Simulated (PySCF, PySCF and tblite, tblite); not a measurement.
# Furan, 2,5-dihydro- (C₄H₆O): conformers and averaged spectra

Aim: find the conformers of Furan, 2,5-dihydro- (C₄H₆O) (`C1=CCOC1`), weigh them, and average their properties.

Computed with tblite 0.8.0 (tight binding) and PySCF 2.14.0 (DFT, with response routines of our own); each step states its level. Atoms count from 0 throughout.

## 1. The starting structure

11 atoms, charge 0, multiplicity 1; geometry from: MMFF94s geometry.

Bonds of the start (Å): C0–C1 1.34, C0–C4 1.48, C0–H5 1.07, C1–C2 1.48, C1–H6 1.08, C2–H7 1.09, C2–H8 1.10, C2–O3 1.42, C4–H10 1.10, C4–H9 1.09, O3–C4 1.43.

## 2. GFN2-xTB relaxation, conformer 1

The job: settings as JSON, then the geometry in Å.

```
{"job": {"xc": "GFN2-xTB", "basis": "xTB", "kind": "relax"}, "charge": 0, "multiplicity": 1}
C      0.695100     0.863100     0.019900
C     -0.648900     0.903100     0.017500
C     -1.172300    -0.484600    -0.007700
O     -0.034400    -1.339400    -0.049600
C      1.154300    -0.539900    -0.014800
H      1.333700     1.725000     0.040700
H     -1.252400     1.792200     0.052000
H     -1.768300    -0.707200     0.882700
H     -1.776800    -0.662800    -0.906400
H      1.740800    -0.799200     0.865900
H      1.734700    -0.747500    -0.926100
```

Launch:

```console
> OMP_NUM_THREADS=1 python ens_run.py task.json out
```

One launch serves the whole session.

The log of the run:

```text
step      E/eV     max force
  0    -425.86764    1.758
  1    -425.88628    1.528
  2    -425.90306    0.222
  3    -425.90508    0.176
  4    -425.91030    0.133
  5    -425.91142    0.077
  6    -425.91188    0.044
  7    -425.91211    0.042
  8    -425.91235    0.039
  9    -425.91235    0.039
 10    -425.91242    0.023
 11    -425.91247    0.020
 12    -425.91254    0.022
 13    -425.91258    0.019
 14    -425.91260    0.011
 15    -425.91261    0.007
 16    -425.91261    0.006
 17    -425.91262    0.005
 18    -425.91262    0.004
 19    -425.91262    0.003
```

Hardware: 1 thread of Arm Neoverse V1, shared host.

The energy fell by 0.045 eV, and the atoms moved 0.02 Å (root mean square).

## 3. DFT optimisation, start 1: PBE0-D3(BJ)/def2-SVP

The job: settings as JSON, then the geometry in Å.

```
{"job": {"kind": "geom", "xc": "PBE0", "basis": "def2-SVP", "d3": "d3bj", "grid": 1, "maxiter": 40}, "charge": 0, "multiplicity": 1}
C      0.682899     0.883233     0.019233
C     -0.637277     0.915864     0.024264
C     -1.173527    -0.481611    -0.011340
O     -0.032426    -1.326024    -0.042738
C      1.149168    -0.538975    -0.021697
H      1.370805     1.707120     0.039895
H     -1.283533     1.772668     0.049758
H     -1.778861    -0.713036     0.876990
H     -1.791286    -0.664575    -0.902210
H      1.750826    -0.800977     0.860527
H      1.748636    -0.751016    -0.918647
```

The log of the run:

```text
step      E/eV     max force
  0     -6279.98925   0.7004
  1     -6280.02148   0.1462
  2     -6280.02233   0.0093
```

Run time: 8.4 s. Hardware: 1 thread of Arm Neoverse V1, shared host; peak memory 0.4 GiB.

Relaxing gained 0.033 eV and moved the atoms by 0.02 Å on average (rms).

## 4. Shieldings, conformer 1: B3LYP/pcSseg-2

The job: settings as JSON, then the geometry in Å.

```
{"job": {"xc": "B3LYP", "basis": "pcSseg-2", "kind": "nmr", "pop": true}, "charge": 0, "multiplicity": 1}
C      0.688389     0.877411     0.018071
C     -0.643146     0.910297     0.023984
C     -1.172992    -0.489560    -0.011666
O     -0.032275    -1.317106    -0.046029
C      1.148238    -0.546857    -0.022037
H      1.363384     1.734869     0.039631
H     -1.274717     1.800050     0.051292
H     -1.794380    -0.722344     0.877074
H     -1.809963    -0.672842    -0.900674
H      1.765437    -0.810220     0.861082
H      1.767450    -0.761029    -0.916693
```

The log of the run:

```text
coarse grid: 9152 points
cycle   1  E = -231.2322696168  dE =  6.792e-01  |g| = 6.307e-01  |ddm| = 2.194e+00
cycle   2  E = -231.1180275374  dE =  1.142e-01  |g| = 1.007e+00  |ddm| = 1.266e+00
cycle   3  E = -231.3067962871  dE = -1.888e-01  |g| = 9.842e-02  |ddm| = 8.844e-01
cycle   4  E = -231.3082981814  dE = -1.502e-03  |g| = 3.977e-02  |ddm| = 8.515e-02
cycle   5  E = -231.3086765937  dE = -3.784e-04  |g| = 8.757e-03  |ddm| = 3.637e-02
cycle   6  E = -231.3086917316  dE = -1.514e-05  |g| = 6.881e-04  |ddm| = 5.434e-03
cycle   7  E = -231.3086918000  dE = -6.845e-08  |g| = 3.901e-04  |ddm| = 7.161e-04
final grid: 88272 points
cycle   8  E = -231.3138208862  dE = -6.960e-05  |g| = 5.132e-03  |ddm| = 4.897e-02
cycle   9  E = -231.3138167955  dE =  4.091e-06  |g| = 6.829e-03  |ddm| = 7.398e-03
cycle  10  E = -231.3138266279  dE = -9.832e-06  |g| = 7.656e-04  |ddm| = 4.157e-03
cycle  11  E = -231.3138267049  dE = -7.702e-08  |g| = 3.887e-04  |ddm| = 7.582e-04
cycle  12  E = -231.3138267345  dE = -2.963e-08  |g| = 4.944e-05  |ddm| = 2.639e-04
cycle  13  E = -231.3138267349  dE = -3.795e-10  |g| = 1.609e-05  |ddm| = 3.640e-05
converged SCF energy = -231.3138267349

GIAO shielding tensors (ppm)
atom      isotropic    diamagn.    paramagn.     s11        s22        s33       span
  0 C       40.672     253.850    -213.178    -71.724     59.915    133.827    205.550
  1 C       40.671     253.853    -213.182    -71.724     59.915    133.821    205.545
  2 C       97.057     236.008    -138.950     59.624     86.222    145.326     85.702
  3 O      298.851     389.014     -90.164    223.946    288.872    383.733    159.787
  4 C       97.046     236.008    -138.962     59.608     86.204    145.325     85.717
  5 H       25.315      30.952      -5.637     23.612     25.127     27.207      3.595
  6 H       25.315      30.953      -5.638     23.611     25.126     27.207      3.596
  7 H       26.508      28.506      -1.998     22.696     25.414     31.413      8.718
  8 H       26.504      28.497      -1.993     22.703     25.402     31.406      8.703
  9 H       26.507      28.505      -1.997     22.696     25.414     31.412      8.716
 10 H       26.503      28.496      -1.993     22.703     25.402     31.405      8.702
```

Wall time 24 s (1 thread of Arm Neoverse V1, shared host); peak memory 1.1 GiB.

In short: HOMO -6.56 eV, LUMO -0.04 eV; dipole 1.61 D.

## 5. Single-point energy, conformer 1: PBE0/def2-TZVP

Changed since step 4:

```diff
@@ -1,2 +1,2 @@
-{"job": {"xc": "B3LYP", "basis": "pcSseg-2", "kind": "nmr", "pop": true}, "charge": 0, "multiplicity": 1}
+{"job": {"xc": "PBE0", "basis": "def2-TZVP", "kind": "sp"}, "charge": 0, "multiplicity": 1}
 C      0.688389     0.877411     0.018071
```

The log of the run:

```text
coarse grid: 9152 points
cycle   1  E = -230.9833628454  dE =  7.168e-01  |g| = 5.592e-01  |ddm| = 2.436e+00
cycle   2  E = -230.9192558907  dE =  6.411e-02  |g| = 8.244e-01  |ddm| = 1.102e+00
cycle   3  E = -231.0436875062  dE = -1.244e-01  |g| = 7.393e-02  |ddm| = 7.332e-01
cycle   4  E = -231.0445197516  dE = -8.322e-04  |g| = 3.255e-02  |ddm| = 6.204e-02
cycle   5  E = -231.0447708469  dE = -2.511e-04  |g| = 6.092e-03  |ddm| = 2.640e-02
cycle   6  E = -231.0447784209  dE = -7.574e-06  |g| = 4.625e-04  |ddm| = 5.234e-03
final grid: 88272 points
cycle   7  E = -231.0359905343  dE = -4.182e-05  |g| = 1.013e-02  |ddm| = 4.694e-02
cycle   8  E = -231.0359721246  dE =  1.841e-05  |g| = 1.439e-02  |ddm| = 1.289e-02
cycle   9  E = -231.0360093271  dE = -3.720e-05  |g| = 1.165e-03  |ddm| = 7.795e-03
cycle  10  E = -231.0360096005  dE = -2.734e-07  |g| = 2.601e-04  |ddm| = 1.138e-03
cycle  11  E = -231.0360096154  dE = -1.487e-08  |g| = 3.284e-05  |ddm| = 2.270e-04
cycle  12  E = -231.0360096156  dE = -2.082e-10  |g| = 6.832e-06  |ddm| = 3.407e-05
converged SCF energy = -231.0360096156
```

Run time: 5.3 s. Hardware: 1 thread of Arm Neoverse V1, shared host; peak memory 0.83 GiB.

Key values: HOMO -6.72 eV, LUMO 0.28 eV; dipole 1.55 D.

## 6. Couplings, conformer 1: B3LYP/pcJ-1

Changed since step 5:

```diff
@@ -1,2 +1,2 @@
-{"job": {"xc": "PBE0", "basis": "def2-TZVP", "kind": "sp"}, "charge": 0, "multiplicity": 1}
+{"job": {"xc": "B3LYP", "basis": "pcJ-1", "kind": "j"}, "charge": 0, "multiplicity": 1}
 C      0.688389     0.877411     0.018071
```

The log of the run:

```text
coarse grid: 9152 points
cycle   1  E = -231.1060736880  dE =  6.654e-01  |g| = 6.123e-01  |ddm| = 2.730e+00
cycle   2  E = -231.0216251202  dE =  8.445e-02  |g| = 9.277e-01  |ddm| = 1.253e+00
cycle   3  E = -231.1751012415  dE = -1.535e-01  |g| = 8.581e-02  |ddm| = 8.221e-01
cycle   4  E = -231.1761918784  dE = -1.091e-03  |g| = 3.912e-02  |ddm| = 7.830e-02
cycle   5  E = -231.1765513417  dE = -3.595e-04  |g| = 6.599e-03  |ddm| = 3.481e-02
cycle   6  E = -231.1765597280  dE = -8.386e-06  |g| = 3.462e-04  |ddm| = 5.462e-03
final grid: 88272 points
cycle   7  E = -231.2279012988  dE = -1.071e-04  |g| = 6.248e-03  |ddm| = 1.923e-02
cycle   8  E = -231.2278956975  dE =  5.601e-06  |g| = 8.109e-03  |ddm| = 8.550e-03
cycle   9  E = -231.2279086456  dE = -1.295e-05  |g| = 9.332e-04  |ddm| = 4.997e-03
cycle  10  E = -231.2279087286  dE = -8.295e-08  |g| = 6.057e-04  |ddm| = 1.151e-03
cycle  11  E = -231.2279088008  dE = -7.228e-08  |g| = 2.095e-05  |ddm| = 4.634e-04
cycle  12  E = -231.2279088009  dE = -7.583e-11  |g| = 5.719e-06  |ddm| = 2.139e-05
converged SCF energy = -231.2279088009

Indirect spin-spin couplings (Hz)
  i      j    bonds     total        FC       PSO       DSO        SD
  0 C    1 C    1     74.977    84.391    -9.619     0.205         -
  0 C    2 C    2      3.836     3.981    -0.140    -0.006         -
  0 C    3 O    2      1.067     0.683     0.377     0.007         -
  0 C    4 C    1     40.717    42.317    -1.840     0.240         -
  0 C    5 H    1    177.253   176.254     0.190     0.809         -
  0 C    6 H    2      3.320     4.890    -1.051    -0.519         -
  0 C    7 H    3      5.639     5.837     0.221    -0.419         -
  0 C    8 H    3      5.699     5.897     0.225    -0.423         -
  0 C    9 H    2     -4.945    -4.824     0.009    -0.130         -
  0 C   10 H    2     -4.961    -4.838     0.009    -0.132         -
  1 C    2 C    1     40.721    42.321    -1.840     0.240         -
  1 C    3 O    2      1.071     0.686     0.377     0.007         -
  1 C    4 C    2      3.834     3.979    -0.140    -0.006         -
  1 C    5 H    2      3.319     4.889    -1.051    -0.519         -
  1 C    6 H    1    177.258   176.259     0.190     0.809         -
  1 C    7 H    2     -4.946    -4.825     0.009    -0.130         -
  1 C    8 H    2     -4.958    -4.835     0.009    -0.132         -
  1 C    9 H    3      5.639     5.837     0.221    -0.419         -
  1 C   10 H    3      5.700     5.898     0.225    -0.423         -
  2 C    3 O    1     23.915    24.215    -0.173    -0.127         -
  2 C    4 C    2      1.270     1.720    -0.413    -0.037         -
  2 C    5 H    3      9.435     9.469     0.517    -0.550         -
  2 C    6 H    2     13.592    13.763     0.117    -0.288         -
  2 C    7 H    1    151.756   150.765     0.029     0.962         -
  2 C    8 H    1    151.997   151.008     0.027     0.961         -
  2 C    9 H    3      0.691     0.801     0.361    -0.471         -
  2 C   10 H    3      0.949     1.058     0.369    -0.478         -
  3 O    4 C    1     23.918    24.219    -0.174    -0.127         -
  3 O    5 H    3     -1.802    -1.776    -0.339     0.313         -
  3 O    6 H    3     -1.799    -1.773    -0.339     0.314         -
  3 O    7 H    2    -10.087    -9.603    -0.587     0.102         -
  3 O    8 H    2    -10.266    -9.778    -0.589     0.101         -
  3 O    9 H    2    -10.089    -9.605    -0.587     0.102         -
  3 O   10 H    2    -10.267    -9.779    -0.589     0.101         -
  4 C    5 H    2     13.593    13.764     0.117    -0.288         -
  4 C    6 H    3      9.433     9.467     0.517    -0.550         -
  4 C    7 H    3      0.692     0.802     0.361    -0.471         -
  4 C    8 H    3      0.952     1.061     0.369    -0.478         -
  4 C    9 H    1    151.768   150.778     0.029     0.961         -
  4 C   10 H    1    151.997   151.009     0.027     0.961         -
  5 H    6 H    3      7.089     7.456     0.709    -1.076         -
  5 H    7 H    4     -3.520    -3.364     1.794    -1.950         -
  5 H    8 H    4     -3.488    -3.332     1.798    -1.954         -
  5 H    9 H    3      2.284     2.360     0.861    -0.937         -
  5 H   10 H    3      2.295     2.371     0.855    -0.931         -
  6 H    7 H    3      2.284     2.360     0.862    -0.938         -
  6 H    8 H    3      2.294     2.370     0.855    -0.931         -
  6 H    9 H    4     -3.520    -3.364     1.794    -1.950         -
  6 H   10 H    4     -3.488    -3.332     1.798    -1.954         -
  7 H    8 H    2    -16.226   -16.272     2.025    -1.979         -
  7 H    9 H    4      6.954     7.129     1.014    -1.189         -
  7 H   10 H    4     10.644    10.795     2.240    -2.390         -
  8 H    9 H    4     10.642    10.792     2.240    -2.390         -
  8 H   10 H    4      6.642     6.817     1.050    -1.226         -
  9 H   10 H    2    -16.232   -16.278     2.024    -1.979         -
```

It took 12 s on 1 thread of Arm Neoverse V1, shared host; peak memory 0.79 GiB.

Key values: HOMO -6.49 eV, LUMO 0.07 eV; dipole 1.70 D.

(Part 1 of 2 ends here.)
